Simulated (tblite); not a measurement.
# [C5H3]+ (SMILES C#C[c+]1cc1): GFN2-xTB (ddCOSMO ε = 8.93)

Aim: the vertical singlet–triplet gap of [C5H3]+ at GFN2-xTB (ddCOSMO ε = 8.93), from 2 runs. 

Program for the calculation: tblite 0.8.0.

8 further runs of the same task are left out: 3 that didn't finish, 5 set aside as unsound or not needed.

**1. The system as given**

[C5H3]+ has 8 atoms, charge +1, and is taken as a singlet. SMILES: `C#C[c+]1cc1`. The shape is that of a GFN2-xTB optimisation.

Bond lengths: C1–C2 1.211 Å, C2–C3 1.358 Å, C3–C4 1.400 Å, C3–C5 1.400 Å, C4–C5 1.359 Å, C1–H6 1.057 Å, C4–H7 1.069 Å, C5–H8 1.070 Å. Some angles: C1–C2–C3 179.6°, C2–C3–C4 150.9°, C2–C3–C5 151.0°, C4–C3–C5 58.1°, C3–C4–C5 60.9°, C3–C5–C4 61.0°, C2–C1–H6 179.5°, C3–C4–H7 148.3°, C5–C4–H7 150.7°, C3–C5–H8 148.4°.

**2. Energy and forces at GFN2-xTB (ddCOSMO ε = 8.93)**

job.py

```python
"""GFN2-xTB energy and gradient"""
import json
import numpy as np
from tblite.interface import Calculator
from tblite.interface import symbols_to_numbers

geometry = """
C     -0.862560     1.875480     1.159810
C     -0.425870     0.914430     0.566020
C      0.071760    -0.159740    -0.099560
C      1.146870    -0.968630    -0.486750
C     -0.105080    -1.287640    -0.909580
H     -1.252070     2.710290     1.679100
H      2.198040    -1.162780    -0.452860
H     -0.771090    -1.921400    -1.456180
"""
lines = [l.split() for l in geometry.strip().splitlines()]
symbols = [l[0] for l in lines]
numbers = np.array(symbols_to_numbers(symbols))
positions = np.array([l[1:4] for l in lines], float) / 0.5291772

calc = Calculator("GFN2-xTB", numbers, positions, charge=1, uhf=0)
calc.add("spin-polarization", 1.0)
calc.add("ddX-solvation", 8.93, "cosmo")
result = calc.singlepoint()

print(f"Energy: {result.get('energy') * 27.211386:.8f} eV")
eps = np.atleast_2d(result.get("orbital-energies")) * 27.211386
occ = np.atleast_2d(result.get("orbital-occupations"))
filled = occ.sum(axis=0) if eps.shape[0] == 1 else occ[0]
homo = np.nonzero(filled > 0.5)[0].max()
print("  MO   occupation   energy/eV")
for i in range(max(0, homo - 4), min(eps.shape[1], homo + 5)):
    print(f"{i + 1:4d} {filled[i]:10.4f} {eps[0, i]:12.4f}")
mu = result.get("dipole") * 2.541746
print(f"dipole: {np.linalg.norm(mu):.4f} D, components " + " ".join(f"{c:.4f}" for c in mu))
q = result.get("charges")
g = result.get("gradient")
print("atom     charge      dE/dx        dE/dy        dE/dz   (Eh/bohr)")
for i, s in enumerate(symbols):
    print(f"{s:<2}{i + 1:<3} {q[i]:9.4f} {g[i, 0]:12.7f} {g[i, 1]:12.7f} {g[i, 2]:12.7f}")
print(f"gradient norm {np.linalg.norm(g):.6f} Eh/bohr")
out = {k: np.asarray(result.get(k)).tolist() for k in ("energy", "gradient", "charges", "dipole", "orbital-energies", "orbital-occupations")}
out.update(symbols=symbols, positions=(positions * 0.529177210903).tolist())
json.dump(out, open("results.json", "w"))
```

Command:

```
$ python job.py
```

What it wrote:

```text
------------------------------------------------------------
  cycle        total energy    energy error   density error
------------------------------------------------------------
      1     -11.64984493227  -1.1959620E+01   2.2227853E-01
      2     -11.65779572173  -7.9507895E-03   1.3173210E-01
      3     -11.64171660608   1.6079116E-02   3.0379961E-02
      4     -11.65639285911  -1.4676253E-02   1.3502602E-02
      5     -11.65917405213  -2.7811930E-03   2.6780394E-03
      6     -11.65920040822  -2.6356092E-05   9.9999966E-04
      7     -11.65920831949  -7.9112737E-06   4.2587428E-04
      8     -11.65920889230  -5.7280469E-07   1.2397805E-04
      9     -11.65920901741  -1.2510853E-07   3.7196387E-05
     10     -11.65920902109  -3.6817340E-09   1.7519534E-05
------------------------------------------------------------

 total:                                   0.141 sec
Energy: -317.26323713 eV
  MO   occupation   energy/eV
   7     1.0000     -15.6887
   8     1.0000     -15.6051
   9     1.0000     -15.1784
  10     1.0000     -14.2256
  11     1.0000     -13.5605
  12     0.0000     -10.4971
  13     0.0000      -9.7082
  14     0.0000      -7.2830
  15     0.0000      -5.1577
dipole: 1.7135 D, components 0.6251 -1.3563 -0.8400
atom     charge      dE/dx        dE/dy        dE/dz   (Eh/bohr)
C 1      0.0159   -0.0002474    0.0013412    0.0006942
C 2      0.0528    0.0007936   -0.0024130   -0.0013976
C 3      0.1784   -0.0015720    0.0035423    0.0021432
C 4      0.0846    0.0014970   -0.0014617   -0.0006050
C 5      0.0845   -0.0000577   -0.0017170   -0.0011727
H 6      0.1838   -0.0008662    0.0014336    0.0009315
H 7      0.1999    0.0004888   -0.0002905   -0.0002198
H 8      0.2001   -0.0000361   -0.0004349   -0.0003738
gradient norm 0.006619 Eh/bohr
```

It took 0.34 s on 1 thread of Intel Xeon Platinum 8488C (Sapphire Rapids), shared host.

**3. The triplet**

script.py

```python
import json
import numpy as np
from tblite.interface import Calculator

symbols = ["C", "C", "C", "C", "C", "H", "H", "H"]
numbers = np.array([6, 6, 6, 6, 6, 1, 1, 1])
positions = np.array([
    [-0.862560, 1.875480, 1.159810],
    [-0.425870, 0.914430, 0.566020],
    [0.071760, -0.159740, -0.099560],
    [1.146870, -0.968630, -0.486750],
    [-0.105080, -1.287640, -0.909580],
    [-1.252070, 2.710290, 1.679100],
    [2.198040, -1.162780, -0.452860],
    [-0.771090, -1.921400, -1.456180],
]) / 0.52917721  # angstrom to bohr

tb = Calculator("GFN2-xTB", numbers, positions, charge=1, uhf=2)
tb.add("spin-polarization", 1.0)
tb.add("ddX-solvation", 8.93, "cosmo")
result = tb.singlepoint()

print(f"Total energy: {result.get('energy') * 27.211386:.8f} eV")
eps = np.atleast_2d(result.get("orbital-energies")) * 27.211386
occ = np.atleast_2d(result.get("orbital-occupations"))
filled = occ.sum(axis=0) if eps.shape[0] == 1 else occ[0]
homo = np.nonzero(filled > 0.5)[0].max()
print("  MO   occupation   energy/eV")
for i in range(max(0, homo - 4), min(eps.shape[1], homo + 5)):
    print(f"{i + 1:4d} {filled[i]:10.4f} {eps[0, i]:12.4f}")
mu = result.get("dipole") * 2.541746
print(f"dipole: {np.linalg.norm(mu):.4f} D, components " + " ".join(f"{c:.4f}" for c in mu))
q = result.get("charges")
g = result.get("gradient")
print("atom     charge      dE/dx        dE/dy        dE/dz   (Eh/bohr)")
for i, s in enumerate(symbols):
    print(f"{s:<2}{i + 1:<3} {q[i]:9.4f} {g[i, 0]:12.7f} {g[i, 1]:12.7f} {g[i, 2]:12.7f}")
print(f"gradient norm {np.linalg.norm(g):.6f} Eh/bohr")
out = {k: np.asarray(result.get(k)).tolist() for k in ("energy", "gradient", "charges", "dipole", "orbital-energies", "orbital-occupations")}
out.update(symbols=symbols, positions=(positions * 0.529177210903).tolist())
json.dump(out, open("results.json", "w"))
```

Command:

```
$ python script.py
```

What it wrote:

```text
------------------------------------------------------------
  cycle        total energy    energy error   density error
------------------------------------------------------------
      1     -11.54317435462  -1.1852950E+01   2.2655900E-01
      2     -11.54660368838  -3.4293338E-03   1.3713852E-01
      3     -11.53533665865   1.1267030E-02   2.8867771E-02
      4     -11.54705096088  -1.1714302E-02   1.2792659E-02
      5     -11.54857757259  -1.5266117E-03   6.3860266E-03
      6     -11.54863326338  -5.5690784E-05   3.0529573E-03
      7     -11.54861629499   1.6968386E-05   2.2989908E-03
      8     -11.54866090338  -4.4608385E-05   9.7418546E-04
      9     -11.54866824807  -7.3446953E-06   4.6430524E-04
     10     -11.54866953885  -1.2907787E-06   1.3128193E-04
     11     -11.54866956456  -2.5712058E-08   2.0730919E-05
     12     -11.54866956603  -1.4713581E-09   5.1145617E-06
------------------------------------------------------------

 total:                                   0.206 sec
Total energy: -314.25530535 eV
  MO   occupation   energy/eV
   8     1.0000     -15.7504
   9     1.0000     -15.2251
  10     1.0000     -14.7233
  11     1.0000     -14.0917
  12     1.0000     -10.5891
  13     0.0000      -9.4896
  14     0.0000      -7.9157
  15     0.0000      -5.5534
  16     0.0000      -1.4655
dipole: 0.9807 D, components 0.3580 -0.7775 -0.4786
atom     charge      dE/dx        dE/dy        dE/dz   (Eh/bohr)
C 1      0.0247    0.0324578   -0.0705496   -0.0435175
C 2      0.1037   -0.0517459    0.1121443    0.0693124
C 3      0.1097    0.0577468   -0.1238837   -0.0765666
C 4      0.0773    0.0104719    0.0538582    0.0391213
C 5      0.0773   -0.0530370    0.0375117    0.0174675
H 6      0.1945   -0.0003366    0.0002846    0.0001131
H 7      0.2063    0.0009741   -0.0050157   -0.0034041
H 8      0.2065    0.0034690   -0.0043497   -0.0025261
gradient norm 0.248331 Eh/bohr
```

Wall time 0.44 s (1 thread of Intel Xeon Platinum 8488C (Sapphire Rapids), shared host).

**4. Summary of results**

Level: GFN2-xTB (ddCOSMO ε = 8.93).

| quantity | value |
| --- | --- |
| singlet: total energy | -11.65921 Eh |
| singlet: HOMO energy | -13.56 eV |
| singlet: LUMO energy | -10.50 eV |
| singlet: HOMO–LUMO gap | 3.06 eV |
| singlet: largest force on an atom | 0.228 eV/Å |
| triplet: total energy | -11.54867 Eh |
| triplet: HOMO energy (as the program lists it) | -10.59 eV |
| triplet: LUMO energy (as the program lists it) | -9.49 eV |
| triplet: largest force on an atom | 8.056 eV/Å |
| vertical energy of the triplet above the singlet | 3.008 eV |

What this shows: At this shape the triplet lies 3.01 eV (290 kJ/mol) above the singlet. Mulliken charges (triplet) run from +0.02 on C1 to +0.21 on H8.
